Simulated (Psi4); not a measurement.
# [C2H2F2]+ (SMILES [CH2+][C](F)F): U-wB97X-D/d-aug-cc-pVDZ (density fitting, sweep point 5)

What is the vertical ionisation energy of [C2H2F2]+ at U-wB97X-D/d-aug-cc-pVDZ (density fitting, sweep point 5)? 

Program for the calculation: Psi4 1.11.

### Step 1. The system as given

[C2H2F2]+ has 6 atoms, charge +1, and is taken as a doublet. SMILES: `[CH2+][C](F)F`. The shape is that of a GFN2-xTB optimisation. This is one conformer, not always the lowest.

Bond lengths: C1–C2 1.388 Å, C2–F3 1.276 Å, C2–F4 1.276 Å, C1–H5 1.090 Å, C1–H6 1.090 Å. Angles: C1–C2–F3 123.4°, C1–C2–F4 123.5°, F3–C2–F4 113.1°, C2–C1–H5 120.5°, C2–C1–H6 120.4°, H5–C1–H6 119.1°.

### Step 2. A single-point energy at U-wB97X-D/d-aug-cc-pVDZ (density fitting, sweep point 5)

job.in reads:

```
memory 1600 mb

molecule m {
  1 2
  C     -0.311240     0.627880    -0.251470
  C      0.269710    -0.543000     0.216990
  F     -0.401710    -1.524620     0.680470
  F      1.529160    -0.747770     0.228470
  H      0.308060     1.437100    -0.637380
  H     -1.393960     0.750410    -0.237080
  units angstrom
  symmetry c1
}

set basis d-aug-cc-pVDZ
set reference uks
set puream true
set scf_type df
set dft_radial_points 99
set dft_spherical_points 590
set maxiter 150

E, wfn = energy('wb97x-d', return_wfn=True)
print_variables()
```

Started as:

```bash
$ psi4 -n 1 job.in job.out
```

job.out:

```text
[...]
  Running in c1 symmetry.
[...]
  Nuclear repulsion =  118.497686943311933
[...]
  Multiplicity = 2
[...]
  Nalpha       = 16
  Nbeta        = 15
[...]
    Number of basis functions: 154
[...]
   @DF-UKS iter   1:  -276.57377513754437   -6.09387e-02   2.58204e-03 DIIS/ADIIS
[...]
   @DF-UKS iter   9:  -276.64950503939900   -4.51305e-08   4.01232e-07 DIIS
[...]
   @S^2 Observed:                7.522672733E-01
[...]
    Orbital Energies [Eh]
    ---------------------
    Alpha Occupied:
       1A    -25.187173     2A    -25.187026     3A    -10.825278
       4A    -10.656915     5A     -1.726791     6A     -1.658840
       7A     -1.208905     8A     -1.047147     9A     -0.985056
      10A     -0.939376    11A     -0.927073    12A     -0.842755
      13A     -0.832669    14A     -0.819148    15A     -0.795663
      16A     -0.674228
    Alpha Virtual:
      17A     -0.238070    18A     -0.124741    19A     -0.085276
      20A     -0.084655    21A     -0.081121    22A     -0.072497
      23A     -0.057636    24A     -0.055648    25A     -0.053072
[...]
  @DF-UKS Final Energy:  -276.64950503939900
   => Energetics <=
    Nuclear Repulsion Energy =            118.4976869433119333
    One-Electron Energy =                -607.0723947010291113
    Two-Electron Energy =                 234.4887188570234287
    DFT Exchange-Correlation Energy =     -22.5625834837768551
    Empirical Dispersion Energy =          -0.0009326549283616
    VV10 Nonlocal Energy =                  0.0000000000000000
    Total Energy =                       -276.6495050393990027
[...]
 Multipole Moments:
 ------------------------------------------------------------------------------------
     Multipole            Electronic (a.u.)      Nuclear  (a.u.)        Total (a.u.)
 ------------------------------------------------------------------------------------
 L = 1.  Multiply by 2.5417464519 to convert [e a0] to [Debye]
 Dipole X            :          1.3787535           -2.0779374           -0.6991839
 Dipole Y            :         -2.7764335            4.1870476            1.4106141
 Dipole Z            :          1.1100267           -1.6742951           -0.5642684
 Magnitude           :                                                    1.6724500
[...]
```

Wall time 42 s (1 thread of Intel Xeon Platinum 8488C (Sapphire Rapids), shared host); peak memory 1.1 GiB.

### Step 3. Singlet [C2H2F2]2+, same level

c2h2f2.dat reads:

```
memory 1600 mb

molecule system {
  2 1
  C     -0.311240     0.627880    -0.251470
  C      0.269710    -0.543000     0.216990
  F     -0.401710    -1.524620     0.680470
  F      1.529160    -0.747770     0.228470
  H      0.308060     1.437100    -0.637380
  H     -1.393960     0.750410    -0.237080
  symmetry c1
}

set reference rks
set puream true
set scf_type df
set dft_radial_points 99
set dft_spherical_points 590

energy_value, wavefunction = energy("wb97x-d/d-aug-cc-pVDZ", return_wfn=True)
```

Started as:

```bash
$ psi4 -i c2h2f2.dat -o c2h2f2.out -n 1
```

c2h2f2.out:

```text
[...]
  Running in c1 symmetry.
[...]
  Nuclear repulsion =  118.497686943311933
[...]
  Multiplicity = 1
[...]
  Nalpha       = 15
  Nbeta        = 15
[...]
    Number of basis functions: 154
[...]
   @DF-RKS iter   1:  -275.85814875416617    6.54688e-01   2.53496e-03 DIIS/ADIIS
[...]
   @DF-RKS iter   9:  -275.94076378784928   -2.25916e-08   1.34335e-07 DIIS
[...]
    Orbital Energies [Eh]
    ---------------------
    Doubly Occupied:
       1A    -25.490289     2A    -25.490186     3A    -11.153251
       4A    -11.053964     5A     -2.014155     6A     -1.945046
       7A     -1.536522     8A     -1.331552     9A     -1.271855
      10A     -1.237458    11A     -1.213527    12A     -1.141814
      13A     -1.114389    14A     -1.108610    15A     -1.087925
[...]
  @DF-RKS Final Energy:  -275.94076378784928
   => Energetics <=
    Nuclear Repulsion Energy =            118.4976869433119333
    One-Electron Energy =                -597.2130758442676779
    Two-Electron Energy =                 225.1015756274639159
    DFT Exchange-Correlation Energy =     -22.3260178594290970
    Empirical Dispersion Energy =          -0.0009326549283616
    VV10 Nonlocal Energy =                  0.0000000000000000
    Total Energy =                       -275.9407637878492778
[...]
 Multipole Moments:
 ------------------------------------------------------------------------------------
     Multipole            Electronic (a.u.)      Nuclear  (a.u.)        Total (a.u.)
 ------------------------------------------------------------------------------------
 L = 1.  Multiply by 2.5417464519 to convert [e a0] to [Debye]
 Dipole X            :          0.7796162           -2.0779374           -1.2983212
 Dipole Y            :         -1.5690548            4.1870476            2.6179927
 Dipole Z            :          0.6268032           -1.6742951           -1.0474919
 Magnitude           :                                                    3.1043136
[...]
```

Run time: 29 s. Hardware: 1 thread of Intel Xeon Platinum 8488C (Sapphire Rapids), shared host; peak memory 1.1 GiB.

### Step 4. Results

Level: U-wB97X-D/d-aug-cc-pVDZ (density fitting, sweep point 5).

| quantity | value |
| --- | --- |
| doublet [C2H2F2]+: total energy | -276.64951 Eh |
| doublet [C2H2F2]+: HOMO energy (highest over α and β) | -18.35 eV |
| doublet [C2H2F2]+: LUMO energy (lowest over α and β) | -10.55 eV |
| doublet [C2H2F2]+: dispersion energy | -2.45 kJ/mol |
| doublet [C2H2F2]+: ⟨S²⟩ | 0.752 |
| singlet [C2H2F2]2+: total energy | -275.94076 Eh |
| singlet [C2H2F2]2+: HOMO energy | -29.60 eV |
| singlet [C2H2F2]2+: LUMO energy | -20.10 eV |
| singlet [C2H2F2]2+: HOMO–LUMO gap | 9.50 eV |
| singlet [C2H2F2]2+: dispersion energy | -2.45 kJ/mol |
| vertical ionisation energy (to the singlet dication) | 19.286 eV |

**Reading.** Removing an electron at fixed nuclei costs 19.29 eV (445 kcal/mol). Only the singlet of the ionised species was computed; a triplet could lie lower.
